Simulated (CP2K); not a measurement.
# H3PO3 (phosphorous acid) at MNDO

What is the vertical singlet–triplet gap of H3PO3 (phosphorous acid) at MNDO? 

The results are computed with CP2K 2026.2.

5 further runs of the same task are left out: 4 that didn't finish, 1 set aside as unsound or not needed.

## Step 1: Starting point

H3PO3: 7 atoms, total charge 0, spin state singlet. As SMILES, `OP(O)O`. The coordinates come from a GFN2-xTB relaxation. This is one conformer, not always the lowest.

Bond lengths: O1–P2 1.632 Å, P2–O3 1.632 Å, P2–O4 1.633 Å, O1–H5 0.956 Å, O3–H6 0.955 Å, O4–H7 0.955 Å. Angles: O1–P2–O3 97.8°, O1–P2–O4 97.8°, O3–P2–O4 97.8°, P2–O1–H5 114.4°, P2–O3–H6 114.3°, P2–O4–H7 114.1°.

## Step 2: Energy and gradient at MNDO

molecule.xyz

```xyz
7

O     -0.971810     1.057130    -0.098030
P     -0.342140    -0.447050    -0.030380
O      0.584640    -0.239950     1.297000
O      0.828150    -0.246760    -1.151510
H     -1.711260     1.202700     0.489350
H      1.092000    -1.009990     1.546980
H      0.520420    -0.316080    -2.053410
```

gas.inp

```
&GLOBAL
   PROJECT gas
   RUN_TYPE ENERGY_FORCE
   PRINT_LEVEL MEDIUM
&END

&FORCE_EVAL
   METHOD QUICKSTEP
   &DFT
      &QS
         METHOD MNDO
         EPS_DEFAULT 1.0E-10
         &SE
            &COULOMB
               CUTOFF [angstrom] 50
               RC_RANGE [angstrom] 0
            &END
            &EXCHANGE
               CUTOFF [angstrom] 50
               RC_RANGE [angstrom] 0
            &END
         &END
      &END
      &POISSON
         PERIODIC NONE
         POISSON_SOLVER ANALYTIC
      &END
      &SCF
         SCF_GUESS ATOMIC
         EPS_SCF 1.0E-07
         MAX_SCF 150
         &DIAGONALIZATION
            ALGORITHM STANDARD
         &END
         &MIXING
            METHOD DIRECT_P_MIXING
            ALPHA 0.4
         &END
      &END
      &PRINT
         &MOMENTS
            PERIODIC F
            REFERENCE COM
            MAX_MOMENT 1
         &END
         &MO ON
            ENERGIES T
            OCCUPATION_NUMBERS T
            NDIGITS 6
            &EACH
               QS_SCF 0
            &END
            ADD_LAST NUMERIC
         &END
         &HIRSHFELD OFF
         &END
      &END
   &END
   &SUBSYS
      &CELL
         ABC 12.8 12.2 13.6
         PERIODIC NONE
      &END
      &TOPOLOGY
         COORD_FILE_NAME molecule.xyz
         COORD_FILE_FORMAT XYZ
         &CENTER_COORDINATES
         &END
      &END
   &END
   &PRINT
      &FORCES ON
      &END
   &END
&END
```

Launch:

```sh
$ OMP_NUM_THREADS=1 cp2k.psmp -i gas.inp > gas.out 2>&1
```

The log of the run:

```text
CP2K| version string:                                       CP2K version 2026.2
[...]
 GLOBAL| Method name                                                        CP2K
[...]
 GLOBAL| Run type                                                   ENERGY_FORCE
[...]
                             - Atoms:                                          7
[...]
                             - Spherical basis functions:                     19
[...]
 Number of electrons:                                                         26
[...]
     1 P_Mix/Diag. 0.40E+00    0.0     0.76263704       -37.2707667393 -3.73E+01
[...]
    17 DIIS/Diag.  0.74E-07    0.0     0.00000010       -42.9734261516 -4.55E-13
  *** SCF run converged in    17 steps ***
  Core-core repulsion energy [eV]:                           1736.60439574291695
  Core Hamiltonian energy [eV]:                             -1952.99693551634482
  Two-electron integral energy [eV]:                        -1905.94770973758864
  Electronic energy [eV]:                                   -2905.97079038513903
  Total energy [eV]:                                        -1169.36639464222208
  Atomic reference energy [eV]:                              1160.08756767724685
  Heat of formation [kcal/mol]:                              -213.97485000291616
[...]
 SE_DIPOLE| Moment [Debye]          1.89244235       2.45228824       0.19540004
 SE_DIPOLE| Derivative [a.u.]       0.00000000       0.00000000       0.00000000
 ENERGY| Total FORCE_EVAL ( QS ) energy [hartree]            -42.973426151587574
 FORCES| Atomic forces [hartree/bohr]
 FORCES|   Atom     x               y               z               |f|
 FORCES|      1 -8.22809927E-03 -1.81410398E-02  1.01351648E-02   2.23499555E-02
 FORCES|      2  2.50314369E-02  3.23989371E-02  2.25748893E-03   4.10043926E-02
 FORCES|      3 -5.02041922E-03 -1.89193075E-02 -1.10046578E-02   2.24554514E-02
 FORCES|      4 -2.17380551E-02 -7.44536353E-03 -2.39922748E-03   2.31026572E-02
 FORCES|      5  1.38965308E-02 -3.33195088E-03 -1.00489707E-02   1.74698963E-02
 FORCES|      6 -9.05358942E-03  1.37645074E-02 -5.32981189E-03   1.73157743E-02
 FORCES|      7  5.11219529E-03  1.67421730E-03  1.63900142E-02   1.72502205E-02
 FORCES| Sum     3.52148866E-16  1.38777878E-16 -4.99600361E-16
 FORCES| Total atomic force                                       6.26792345E-16
[...]
```

It took 0.86 s on 1 thread of Intel Xeon 6975P-C (Granite Rapids), shared host; peak memory 0.19 GiB.

## Step 3: The triplet, same level

molecule.xyz is that of step 2.

gas.inp

```
&FORCE_EVAL
    METHOD QUICKSTEP
    &DFT
        MULTIPLICITY 3
        UNRESTRICTED_KOHN_SHAM T
        ! Quickstep
        &QS
            METHOD MNDO
            EPS_DEFAULT 1.0E-10
            &SE
                &COULOMB
                    CUTOFF [angstrom] 50
                    RC_RANGE [angstrom] 0
                &END COULOMB
                &EXCHANGE
                    CUTOFF [angstrom] 50
                    RC_RANGE [angstrom] 0
                &END EXCHANGE
            &END SE
        &END QS
        ! isolated system
        &POISSON
            PERIODIC NONE
            POISSON_SOLVER ANALYTIC
        &END POISSON
        ! SCF settings
        &SCF
            SCF_GUESS ATOMIC
            EPS_SCF 1.0E-07
            MAX_SCF 40
            &OT
                MINIMIZER CG
                PRECONDITIONER FULL_ALL
            &END OT
            &OUTER_SCF
                EPS_SCF 1.0E-07
                MAX_SCF 10
            &END OUTER_SCF
        &END SCF
        ! extra output
        &PRINT
            &MOMENTS
                PERIODIC F
                REFERENCE COM
                MAX_MOMENT 1
            &END MOMENTS
            &MO_CUBES
                NLUMO 3
                NHOMO -1
                WRITE_CUBE F
            &END MO_CUBES
            &HIRSHFELD OFF
            &END HIRSHFELD
        &END PRINT
    &END DFT
    ! structure
    &SUBSYS
        ! box in angstrom
        &CELL
            ABC 12.8 12.2 13.6
            PERIODIC NONE
        &END CELL
        &TOPOLOGY
            COORD_FILE_NAME molecule.xyz
            COORD_FILE_FORMAT XYZ
            &CENTER_COORDINATES
            &END CENTER_COORDINATES
        &END TOPOLOGY
    &END SUBSYS
    &PRINT
        &FORCES ON
        &END FORCES
    &END PRINT
&END FORCE_EVAL

&GLOBAL
    PROJECT_NAME gas
    RUN_TYPE ENERGY_FORCE
    PRINT_LEVEL MEDIUM
&END GLOBAL
```

Launch:

```sh
$ OMP_NUM_THREADS=1 cp2k.psmp gas.inp > gas.out
```

The log of the run:

```text
CP2K| version string:                                       CP2K version 2026.2
[...]
 GLOBAL| Method name                                                        CP2K
[...]
 GLOBAL| Run type                                                   ENERGY_FORCE
[...]
                             - Atoms:                                          7
[...]
                             - Spherical basis functions:                     19
[...]
 Number of electrons:                                                         14
[...]
     1 OT CG       0.15E+00    0.0     0.24418623       -37.3061797453 -3.73E+01
[...]
    11 OT CG       0.97E+00    0.0     0.00000005       -42.8089305543 -3.60E-12
  *** SCF run converged in    11 steps ***
  Core-core repulsion energy [eV]:                           1736.60439574291695
  Core Hamiltonian energy [eV]:                             -1925.58693575461029
  Two-electron integral energy [eV]:                        -1951.81540358262100
  Electronic energy [eV]:                                   -2901.49463754592080
  Total energy [eV]:                                        -1164.89024180300385
  Atomic reference energy [eV]:                              1160.08756767724685
  Heat of formation [kcal/mol]:                              -110.75230517293058
[...]
 SE_DIPOLE| Moment [Debye]          1.91248991       0.55820191       0.06005578
 SE_DIPOLE| Derivative [a.u.]       0.00000000       0.00000000       0.00000000
 *** WARNING in qs_scf_post_se.F:140 :: Printing of MO cube files not ***
 *** implemented for Semi-Empirical method.                           ***
 ENERGY| Total FORCE_EVAL ( QS ) energy [hartree]            -42.808930554347732
 FORCES| Atomic forces [hartree/bohr]
 FORCES|   Atom     x               y               z               |f|
 FORCES|      1 -5.21223348E-02  3.97547953E-02  8.37763199E-04   6.55582442E-02
 FORCES|      2  8.00102067E-02 -2.85310513E-02  4.83482818E-03   8.50824872E-02
 FORCES|      3 -1.04106138E-02 -2.60033469E-02 -1.25461739E-02   3.06913898E-02
 FORCES|      4 -1.28251784E-02 -1.28256561E-02 -5.76548076E-03   1.90321682E-02
 FORCES|      5  2.03681495E-03  1.80047072E-02  4.13484056E-04   1.81242674E-02
 FORCES|      6 -8.51240618E-03  1.01051219E-02 -5.33333542E-03   1.42484741E-02
 FORCES|      7  1.82351160E-03 -5.04570134E-04  1.75589146E-02   1.76605568E-02
 FORCES| Sum    -7.38992201E-16  4.99600361E-16  1.66533454E-16
 FORCES| Total atomic force                                       9.07437813E-16
[...]
```

It took 1.5 s on 1 thread of Intel Xeon 6975P-C (Granite Rapids), shared host; peak memory 0.19 GiB.

## Step 4: Summary of results

Level: MNDO.

| quantity | value |
| --- | --- |
| singlet: total energy | -42.97343 Eh |
| singlet: dipole moment | 3.10 D |
| singlet: HOMO energy | -10.67 eV |
| singlet: heat of formation at this unrelaxed shape | -214.0 kcal/mol |
| singlet: largest force on an atom | 2.109 eV/Å |
| triplet: total energy | -42.80893 Eh |
| triplet: dipole moment | 1.99 D |
| triplet: heat of formation at this unrelaxed shape | -110.8 kcal/mol |
| triplet: largest force on an atom | 4.375 eV/Å |
| vertical energy of the triplet above the singlet | 4.476 eV |

**Reading.** At this shape the triplet lies 4.48 eV (103 kcal/mol) above the singlet. The largest force (singlet) is 2.11 eV/Å: the shape isn't a stationary point for this species at this level.
